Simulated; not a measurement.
Program: an electronic-structure code. Geometries: PBE0-D4/def2-TZVP. ΔE: electronic, gas phase. CCSD(T)/CBS is the MP2 limit (def2-TZVPP, def2-QZVPP) plus CCSD(T) − MP2 in def2-TZVPP, frozen cores. This one scheme is used for every species. DFT in def2-TZVPP. B3LYP here is the variant with VWN-RPA as its local correlation; programs differ in this. One conformer a species, not always the lowest.

Reaction (substitution at a C–Cl bond): `C#CC(O)Cl` + H₂S → `C#CC(O)S` + HCl

`C#CC(O)Cl`:

```xyz
8

C     1.699   -0.170   -0.813
C     0.684   -0.164   -0.176
C    -0.547   -0.110    0.593
O    -1.211    1.088    0.489
Cl   -1.598   -1.506    0.075
H     2.602   -0.184   -1.378
H    -0.363   -0.287    1.651
H    -1.265    1.333   -0.441
```

H₂S:

Cartesian coordinates in Å:
```
S -0.114 0.324 0.515
H -0.023 -0.986 0.243
H 0.137 0.662 -0.758
```

`C#CC(O)S`:

Cartesian coordinates in Å:
```
C -1.211 0.262 1.535
C -0.565 0.332 0.526
C 0.207 0.359 -0.707
O -0.290 -0.514 -1.677
S 1.989 0.129 -0.329
H -1.785 0.215 2.430
H 0.159 1.354 -1.155
H -0.309 -1.403 -1.306
H 1.805 -0.734 0.683
```

HCl:

```xyz
2

Cl    0.248    0.502    0.309
H    -0.248   -0.502   -0.309
```

| level | ΔE (kcal/mol) |
| --- | --- |
| PBE0-D4 | -1.5 |
| r2SCAN | -0.7 |
| B3LYP | -0.2 |
| HF/def2-QZVPP | 0.0 |

Q: What does CCSD(T)/CBS give? (Best estimate.)

A: The calculation gave: -1.8 kcal/mol. The listed levels differ from it by 0.3, 1.1, 1.6, 1.8 kcal/mol.

Largest T1 diagnostic among the species: 0.012.

Leaving LDA and LC-ωPBE aside and taking each functional with its dispersion term where it has one, the values, not all of them listed here, spread over 1.0 kcal/mol, from PBE-QIDH to BLYP-D4. LDA lies −0.8 kcal/mol from PBE without D4. From BLYP to BHLYP (50 % exact exchange), in def2-TZVPP and without D4, ΔE moves by −0.7 kcal/mol.

CCSD(T)/CBS has its own doubt, a few kJ/mol and more with outer-core shells, so smaller differences from it don't rank the levels.

Wall-clock times of runs on species here (2 to 9 atoms): BLYP-D4/def2-TZVPP single point (4 runs), 0.2 to 2.9 s each; PBE0-D4/def2-TZVPP single point (4 runs), 0.2 to 3.8 s each; CCSD(T)/def2-QZVPP single point (2 runs), 0.95 to 8 s each; PBE0-D4/def2-TZVP relaxation (4 runs), 0.6 to 52 s each; CCSD(T)/def2-TZVPP single point (4 runs), 0.25 s to 2.3 min each; PBE0-D4/def2-TZVP vibrational analysis (4 runs), 1.5 s to 2.9 min each. They ran on 2 threads of Arm Neoverse V1 or Arm Neoverse V2 (where recorded). Some hosts were shared with other jobs. The program was a development build.
